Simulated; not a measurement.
Molecular dynamics of CH3NOS

Input file:

```yaml
crystal:
  periodic: [false, false, false]
  atoms:
    - { symbol: "N", position_ang: [-0.458166, 0.930764, -0.120883] }
    - { symbol: C, position_ang: [-0.034366, -0.342016, 0.050963] }
    - { symbol: O, position_ang: [1.312639, -0.429096, -0.044249] }
    - { symbol: S, position_ang: [-1.013657, -1.655515, 0.343372] }
    - { symbol: H, position_ang: [-1.455052, 1.124202, -0.071869] }
    - { symbol: H, position_ang: [0.205659, 1.685143, -0.297856] }
    - { symbol: H, position_ang: [1.504143, -1.381383, 0.094722] }
basis:
  gaussian: { orbitals: def2-SVP }
hamiltonian:
  xc: pbe
  dispersion: d4
md:
  timestep: 1.0
  n_steps: 150
  ensemble: nvt_langevin
  temperature: 1000.0
  initial_velocities: maxwell_boltzmann
  seed: 25888
  friction: 0.005
scf:
  lower_state_search: "off"
```

Run as:

```bash
$ dft run input.yaml --threads 1 --pin off --max-ram 2048MiB --backend cpu --events-out ev --progress --plain --runs-dir out
```

It starts from a relaxed structure.

Output, in part (step lines, the closing report, with atoms numbered from 0):

```
md step     0: t =     0.00 fs  T =   857.1 K  F+E_penalty+E_count = -15442.20534846 eV  E_kin = 0.775560 eV  (18 SCF iters)
[... lines left out ...]
Total energy: -15441.71734212 eV, -567.4726455510 hartree
Atom 0 at    -1.101167     0.721703    -0.907867 Å, force    -3.088079     0.393285     0.135395 eV/Å
Atom 1 at    -0.478144    -0.281360    -0.261107 Å, force     2.838890     0.503654    -0.817103 eV/Å
Atom 2 at     0.858174    -0.163998    -0.552653 Å, force     1.803639    -0.527741     1.359288 eV/Å
Atom 3 at    -0.979683    -1.508277     0.683171 Å, force    -1.166197    -0.502396     0.819029 eV/Å
Atom 4 at    -2.149391     0.731611    -0.667696 Å, force     1.836869     0.320247    -1.006909 eV/Å
Atom 5 at    -0.676063     1.335523    -1.656798 Å, force    -0.450480    -0.918419     1.221159 eV/Å
Atom 6 at     1.430037    -0.656971     0.163928 Å, force    -1.774642     0.731370    -1.710859 eV/Å
Dipole moment:     0.055912     0.562381    -0.331963 e Å
```

The steps, from the saved trajectory:

```tsv
time (fs)	T (K)	potential energy less start (eV)
0	857	0.000
5	473	0.276
10	413	0.248
15	291	0.441
20	277	0.518
25	236	0.547
30	245	0.553
35	494	0.349
40	483	0.350
45	515	0.297
50	474	0.318
55	456	0.358
60	461	0.285
65	505	0.385
70	607	0.273
75	571	0.334
80	657	0.280
85	623	0.395
90	501	0.502
95	571	0.501
100	803	0.347
105	954	0.224
110	794	0.391
115	994	0.268
120	671	0.454
125	411	0.500
130	615	0.411
135	523	0.508
140	388	0.707
145	743	0.428
150	720	0.488
```

The run went to its last step. The mean temperature of the second half is 35 % below the set value. A run of 0.15 ps of so small a system gives no equilibrium averages.

The same pairs are bonded in the first frame and the last. Pairs count as bonded within 1.25 times the sum of covalent radii (0.12 Å more for H–H).

Last frame:

```xyz
7
Properties=species:S:1:pos:R:3
N -1.101 0.722 -0.908
C -0.478 -0.281 -0.261
O 0.858 -0.164 -0.553
S -0.980 -1.508 0.683
H -2.149 0.732 -0.668
H -0.676 1.335 -1.657
H 1.430 -0.657 0.164
```

The run took 2.9 min on 1 thread of Arm Neoverse V1, with other jobs on the host, peak memory 0.093 GiB.
